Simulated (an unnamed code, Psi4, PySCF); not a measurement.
Molecule: C$_{2}$H$_{4}$O$_{2}$ (charge 0, singlet). SMILES: CC(=O)O
Geometry from a B3LYP-D3(BJ)/def2-TZVP (unnamed code) optimisation:
```xyz
8

C     -0.0002     0.1555     0.0020
O      0.1796     1.3444     0.0215
O     -1.2408    -0.3915    -0.0081
H     -1.8728     0.3444     0.0037
C      1.0672    -0.8999    -0.0128
H      2.0452    -0.4283    -0.0186
H      0.9651    -1.5397     0.8649
H      0.9497    -1.5333    -0.8929
```

Quantity: atomisation energy, in kcal/mol. Conventions: no spin-orbit coupling; open shells spin-unrestricted; 6-311+G** with 5d; atomisation electronic, to ground-state atoms; frozen cores in correlated levels; no dispersion term unless named; six Cartesian d functions in 6-31G* and its kin unless marked 5d; non-relativistic. Basis-set limits of correlation are two-point, X^-3; Hartree-Fock from the larger set. [CCSD(T)-MP2]/basis is that difference in the basis named. Ab initio and DFT rows: single points at B3LYP-D3(BJ) geometries (unnamed code).

Coupled cluster (unnamed code) is a level with limits of its own, used here on species with T1 under 0.025 (0.045 for open shells) and stable references: RI-MP2/CBS(aug-cc-pVTZ,aug-cc-pVQZ)+[CCSD(T)-MP2]/aug-cc-pVTZ.

Value to compare with, RI-MP2/CBS(aug-cc-pVTZ,aug-cc-pVQZ)+[CCSD(T)-MP2]/aug-cc-pVTZ (unnamed code): 802.6 kcal/mol.

| level | program | atomisation energy (kcal/mol) | difference |
|---|---|---|---|
| HF/STO-3G | unnamed code | 587.0 | -215.6 |
| HF/6-311+G** | unnamed code | 557.3 | -245.3 |
| SVWN5/6-31G* | unnamed code | 938.3 | 135.7 |
| PBE/3-21G | unnamed code | 801.0 | -1.6 |
| BP86/def2-SVP | PySCF | 838.8 | 36.2 |
| BP86/6-31G* (5d) | PySCF | 830.6 | 28.0 |
| B3LYP/STO-3G | unnamed code | 848.8 | 46.2 |
| B3LYP/6-31G* | unnamed code | 794.8 | -7.8 |
| B3LYP/6-31+G* | unnamed code | 788.7 | -13.9 |
| B3LYP/6-31G** | unnamed code | 801.0 | -1.6 |
| M06-2X/6-31G* (5d) | PySCF | 800.5 | -2.1 |
| wB97X-D/6-311+G** | Psi4 | 796.1 | -6.5 |
| MP2/6-31G* | unnamed code | 752.6 | -50.0 |
| MP2/6-311+G** | unnamed code | 773.9 | -28.7 |
| B3LYP-D3(BJ)/def2-TZVPD | unnamed code + dftd3 | 801.1 | -1.5 |
| wB97M-V/def2-TZVPD | unnamed code | 803.9 | 1.3 |
| B2PLYP-D3(BJ)/def2-TZVPD | unnamed code + dftd3 | 795.3 | -7.3 |

Among the 14 habitual levels, HF/6-311+G** lies farthest from RI-MP2/CBS(aug-cc-pVTZ,aug-cc-pVQZ)+[CCSD(T)-MP2]/aug-cc-pVTZ (unnamed code) (-245.3 kcal/mol); 4 of 14 lie above it, and their mean absolute difference is 58.5 kcal/mol, the median 28.4. One case shows no general order.

The levels are drawn from those run, B3LYP/6-31G* more often than the rest, none by its result; runs whose electronic state is in doubt are left out.
